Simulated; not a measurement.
Rock-salt CdO was calculated with r²SCANh (PAW).

Total energies, extrapolated to zero smearing (they compare only within this program, potentials and cutoff; free atoms with spin allowed, lowest state found):

```json
[
 {"system": "rock-salt CdO, relaxed", "energy (eV/atom)": "-4418.1779"},
 {"system": "free Cd atom", "energy (eV/atom)": "-8267.0022"},
 {"system": "free O atom", "energy (eV/atom)": "-563.1071"}
]
```

Problem. Work out the cohesive energy per atom.

Solution. E_coh = [1 × (-8267.0022) + 1 × (-563.1071)]/2 − (-4418.1779) = 3.12 eV/atom. The reference value is 3.23 ± 0.03 eV/atom (worked out here from tabulated enthalpies at 298 K, copied from a table, unchecked, brought to a static lattice with a Debye model, atoms in their spin–orbit ground levels; inputs from the CRC Handbook), a difference of -0.11 eV/atom.

The PAW data were made under PBE.

The program is a quantum-chemistry and plane-wave code.
